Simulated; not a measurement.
Input file:

```yaml
crystal:
  periodic: [false, false, false]
  atoms:
    - {symbol: Si, position_ang: [0.000000, 0.000000, 0.140616]}
    - {symbol: N, position_ang: [0.000000, 0.000000, -1.768384]}
    - {symbol: H, position_ang: [0.000000, 0.000000, 1.627768]}
basis:
  gaussian: {orbitals: 6-31G}
magnetization: {spin_polarized: true, initial_magnetization: 0}
hamiltonian: {xc: {name: B3LYP}}
correlation: {method: ccsd, electrons: outside_noble_gas, diis_vectors: 2}
accuracy: high
scf: {lower_state_search: full}
```

```sh
$ dft run in.yaml --threads 1 --pin off --events-out ev --progress --plain --max-ram 2393MiB
```

Output:

```
517 factors; integrals over basis functions are off by at most 3.9e-9 eV
mean field evaluation 1: about -9359.5090 eV, gradient 5.6e1 eV
mean field evaluation 2: about -9359.5346 eV, gradient 5.6e1 eV
mean field evaluation 4: about -9374.5459 eV, gradient 2.2e1 eV
mean field evaluation 8: about -9377.7873 eV, gradient 1.1e0 eV
mean field evaluation 16: about -9377.7969 eV, gradient 2.4e-5 eV
mean field evaluation 32: about -9377.9065 eV, gradient 1.6e-3 eV
mean field evaluation 64: about -9377.9065 eV, gradient 1.3e-8 eV
mean field evaluation 96: about -9339.5415 eV, gradient 3.6e1 eV
mean field evaluation 128: about -9377.9064 eV, gradient 8.8e-2 eV
mean field evaluation 160: about -9377.9057 eV, gradient 2.1e-1 eV
mean field -9377.90650691 eV, -344.6317075556 hartree, gradient 8.1e-9 eV, S^2 0.602482; 9 other end points of the search recorded, 0 dependent functions left out
6 core orbitals not correlated: weight in the atoms' cores, before any rotation towards them, 1.000 or more for the frozen orbitals, at most 0.000 for the correlated occupied ones
reference -9352.20761122 eV, -343.6872905582 hartree; 5, 5 occupied and 13, 13 virtual orbitals, 517 factors
second order -6.26485180 eV of doubles, -0.57672241 eV of singles
...
cycle  54  -6.02823028 eV  change   -5.1e-9 eV  update   6.8e-9
cycle  55  -6.02823028 eV  change    4.0e-9 eV  update   4.1e-9
cycle  56  -6.02823029 eV  change   -6.7e-9 eV  update   3.2e-9
cycle  57  -6.02823029 eV  change   -1.3e-9 eV  update   2.2e-9
cycle  58  -6.02823029 eV  change   -4.2e-9 eV  update   1.7e-9
cycle  59  -6.02823029 eV  change  -7.9e-10 eV  update   1.3e-9
cycle  60  -6.02823030 eV  change   -3.9e-9 eV  update  9.4e-10
cycle  61  -6.02823030 eV  change   -1.3e-9 eV  update  7.7e-10
cycle  62  -6.02823030 eV  change   -2.0e-9 eV  update  6.0e-10
cycle  63  -6.02823030 eV  change  -4.5e-10 eV  update  4.2e-10
WARN: the results are in doubt because among natural orbitals full CI differs from the method by -0.336 eV
Total energy: -9358.23584151 eV, -343.9088239356 hartree
In doubt: among natural orbitals full CI differs from the method by -0.336 eV
```

Ran on 1 thread of Arm Neoverse V1, shared host: 8.5 s wall, 0.15 GiB peak host memory.
